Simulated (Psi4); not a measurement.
# CH5BO (SMILES CBO) at LCCD/6-31G(d,p) (density fitting for correlation, Cartesian functions)

What is the energy change on altering one bond length of CH5BO at LCCD/6-31G** (density fitting for correlation, Cartesian functions)? 

The results are computed with Psi4 1.11.

## (1) The molecule

The species is CH5BO (8 atoms), typed as a singlet with charge 0. SMILES: `CBO`. The shape is that of a PBE0-D4/def2-TZVP optimisation.

Bond lengths: C1–B2 1.559 Å, B2–O3 1.357 Å, C1–H4 1.092 Å, C1–H5 1.096 Å, C1–H6 1.096 Å, B2–H7 1.207 Å, O3–H8 0.960 Å. Angles: C1–B2–O3 119.4°, C1–B2–H7 121.8°, O3–B2–H7 118.7°, B2–C1–H4 113.4°, B2–C1–H5 110.2°, B2–C1–H6 110.2°, B2–O3–H8 113.1°, H4–C1–H5 108.7°, H4–C1–H6 108.7°, H5–C1–H6 105.3°.

## (2) A single-point energy at LCCD/6-31G(d,p) (density fitting for correlation, Cartesian functions)

The input, ch5bo.xyz:

```xyz
8
CH5BO
C     -0.618600     0.710300    -0.324600
B      0.508800    -0.240100     0.180200
O      0.240700    -1.558300     0.355600
H     -1.568300     0.201200    -0.499400
H     -0.308500     1.205100    -1.251900
H     -0.780500     1.520100     0.395700
H      1.620500     0.163100     0.420800
H      0.998200    -2.058400     0.667700
```

The input, ch5bo.py:

```python
import psi4

psi4.set_memory(1600000000)
psi4.set_num_threads(1)
psi4.set_output_file('run.log', False)

with open('ch5bo.xyz') as f:
    atoms = ''.join(f.readlines()[2:])
molecule = psi4.geometry('0 1\n' + atoms + 'no_reorient\nno_com')

psi4.set_options({
    'scf_type': 'direct',
    'freeze_core': True,
    'cc_type': 'df',
})

e_tot, wfn = psi4.energy("lccd/6-31G**", return_wfn=True)
print(f'total energy {e_tot:.8f} hartree = {e_tot * 27.211386:.5f} eV')
```

Run with:

```console
python ch5bo.py
```

run.log:

```text
h
    h
    h

    -----------------------------------------------------------------------

    Memory:     1.5 GiB
    Threads:    1
                ecpint, einsums, f̶o̶r̶t̶e̶, gauxc, gcp, g̶d̶m̶a̶, geometric, g̶p̶u̶_̶d̶f̶c̶c̶,
                i̶n̶t̶e̶g̶r̶a̶t̶o̶r̶x̶x̶, i̶p̶i̶, libefp, m̶d̶i̶, m̶p̶2̶d̶, m̶r̶c̶c̶, ooo,
                o̶p̶e̶n̶f̶e̶r̶m̶i̶o̶n̶p̶s̶i̶4̶, pcmsolver, p̶s̶i̶4̶f̶o̶c̶k̶c̶i̶, p̶s̶i̶x̶a̶s̶,
                p̶y̶e̶i̶n̶s̶u̶m̶s̶, r̶e̶s̶p̶, s̶i̶m̶i̶n̶t̶, s̶n̶s̶m̶p̶2̶,
                v̶2̶r̶d̶m̶_̶c̶a̶s̶s̶c̶f̶

   => Loading Basis Set <=

    Name: 6-31G**
    Role: ORBITAL
    Keyword: BASIS

         ---------------------------------------------------------
                                   SCF
                              RHF Reference
                        1 Threads,   1525 MiB Core
         ---------------------------------------------------------

  ==> Geometry <==

    Molecular point group: c1
    Full point group: C1

    Geometry (in Angstrom), charge = 0, multiplicity = 1:

[... 96 lines left out ...]
   @DF-RHF iter SAD:  -139.43431495680787   -1.39434e+02   0.00000e+00
[... 3 lines left out ...]
   @DF-RHF iter   4:  -140.38640147087261   -1.04155e-03   1.92025e-04 ADIIS/DIIS
[... 3 lines left out ...]
   @DF-RHF iter   8:  -140.38653613331809   -1.48087e-08   4.33944e-07 DIIS
[... 4 lines left out ...]
  DF guess converged.
[... 14 lines left out ...]
   @RHF iter  15:  -140.38662304523723   -4.86693e-10   1.28753e-07 DIIS
[... 3 lines left out ...]
  Energy and wave function converged.
[... 33 lines left out ...]
    One-Electron Energy =                -322.6589805059606988
[... 17 lines left out ...]
 Dipole Y            :         15.7323138          -15.8245666           -0.0922528
[... 75 lines left out ...]
  LS_THC_WEIGHTS_TOLERANCE      => (empty)
[... 57 lines left out ...]
  RMS_MOGRAD_CONVERGENCE        => (empty)
[... 45 lines left out ...]
	DF-MP2 Total Energy (a.u.)         :  -140.80388769361949
[... 2 lines left out ...]
 ==============================================================================
 ================ Performing DF-LCCD iterations... =============================
 ==============================================================================

  Iter       E_corr                  DE                 T2 RMS
  ----   ----------------      ----------------       ----------
   1      -0.4421655863         -0.0249009380         9.53e-05
   2      -0.4545557496         -0.0123901633         3.33e-05
   3      -0.4552317284         -0.0006759788         7.44e-06
   4      -0.4552950237         -0.0000632953         2.28e-06
   5      -0.4553191862         -0.0000241625         5.51e-07
   6      -0.4553219078         -0.0000027216         1.78e-07
   7      -0.4553224847         -0.0000005768         4.53e-08

 ==============================================================================
 ===================== DF-LCCD ITERATIONS ARE CONVERGED =======================
 ==============================================================================

	=======================================================================
	================ LCCD FINAL RESULTS ===================================
	=======================================================================
	Nuclear Repulsion Energy (a.u.)    :    66.59260087237500
	SCF Energy (a.u.)                  :  -140.38662304530462
	REF Energy (a.u.)                  :  -140.38662304530462
	DF-LCCD Correlation Energy (a.u.)  :    -0.45532248466652
	DF-LCCD Total Energy (a.u.)        :  -140.84194552997113
	=======================================================================

	total time  =          1 seconds =       0.02 minutes
```

On the terminal:

```text
total energy -140.84194553 hartree = -3832.50454 eV
```

Run time: 3.6 s. Hardware: 1 thread of Intel Xeon 6975P-C (Granite Rapids), shared host; peak memory 0.21 GiB.

## (3) The distorted shape, same level

The input, input.json:

```json
{
  "schema_name": "qcschema_input",
  "schema_version": 1,
  "molecule": {
    "schema_name": "qcschema_molecule",
    "schema_version": 2,
    "symbols": ["C", "B", "O", "H", "H", "H", "H", "H"],
    "geometry": [-0.6623679, 3.83322063, -0.94485172, 1.46810933, 2.03722492, 0.00908202, 0.45485708, -2.94476022, 0.67198661, -2.4570408, 2.87116106, -1.27517585, -0.07636383, 4.76825711, -2.69719476, -0.96831456, 5.36352084, 0.416318, 3.56891786, 2.79916249, 0.46375013, 1.88632462, -3.88981225, 1.26177013],
    "molecular_charge": 0,
    "molecular_multiplicity": 1,
    "fix_com": true,
    "fix_orientation": true
  },
  "driver": "energy",
  "model": {
    "method": "lccd",
    "basis": "6-31G**"
  },
  "keywords": {
    "scf_type": "direct",
    "freeze_core": true,
    "cc_type": "df"
  }
}
```

Run with:

```console
psi4 --qcschema input.json -n 1 --memory 1600MB
```

stdout, cut to the lines that bear on the results:

```text
[...]
  Running in c1 symmetry.
[...]
  Nuclear repulsion =   52.751846358359252
[...]
   @DF-RHF iter   2:  -139.76058137295743    1.40493e-01   1.27323e-02 ADIIS/DIIS
[...]
   @RHF iter  17:  -140.13501509239003   -5.46635e-10   1.31203e-07 DIIS
[...]
	DF-MP2 Total Energy (a.u.)         :  -140.57537015982655
[...]
```

The result, in JSON:

```text
{
 "driver": "energy",
 "model": {
  "method": "lccd",
  "basis": "6-31G**"
 },
 "success": true,
 "return_result": -140.61680969081647,
 "properties": {
  "calcinfo_nbasis": 70,
  "calcinfo_nmo": 70,
  "calcinfo_nalpha": 12,
  "calcinfo_nbeta": 12,
  "calcinfo_natom": 8,
  "nuclear_repulsion_energy": 52.75184635835925,
  "return_energy": -140.61680969081647,
  "scf_one_electron_energy": -295.1510754052458,
  "scf_two_electron_energy": 102.26421395438479,
  "scf_dipole_moment": [0.6239889591327312, 2.2936873390475405, -0.26026202143654964],
  "scf_total_energy": -140.1350150925018,
  "scf_iterations": 20,
  "mp2_singles_energy": 0.0,
  "mp2_doubles_energy": -0.4403550673247712,
  "mp2_correlation_energy": -0.4403550673247594,
  "mp2_total_energy": -140.57537015982655
 }
}
```

Run time: 3.9 s. Hardware: 1 thread of Intel Xeon 6975P-C (Granite Rapids), shared host; peak memory 0.22 GiB.

## (4) Summary of results

Level: LCCD/6-31G** (density fitting for correlation, Cartesian functions), 3 core orbitals frozen.

```
                                                         quantity          value
                                        first shape: total energy  -140.84195 Eh
                 first shape: HOMO energy (Hartree–Fock orbitals)      -12.08 eV
                 first shape: LUMO energy (Hartree–Fock orbitals)        4.66 eV
               first shape: HOMO–LUMO gap (Hartree–Fock orbitals)       16.74 eV
         first shape: correlation energy (3 core orbitals frozen)     -455.3 mEh
                                    distorted shape: total energy  -140.61681 Eh
             distorted shape: HOMO energy (Hartree–Fock orbitals)       -8.75 eV
             distorted shape: LUMO energy (Hartree–Fock orbitals)        1.17 eV
           distorted shape: HOMO–LUMO gap (Hartree–Fock orbitals)        9.91 eV
     distorted shape: correlation energy (3 core orbitals frozen)     -481.8 mEh
energy change with the B2–O3 bond stretched from 1.357 to 2.713 Å       6.126 eV
```

One bond (distorted shape) is far stretched, which a spin-restricted single reference describes badly; a broken-symmetry solution may lie lower. With the B2–O3 bond stretched from 1.357 to 2.713 Å the energy rises by 6.13 eV (141 kcal/mol). The first shape isn't relaxed at this level, so the change isn't measured from a minimum. A restricted reference can't describe the breaking bond well at this length.
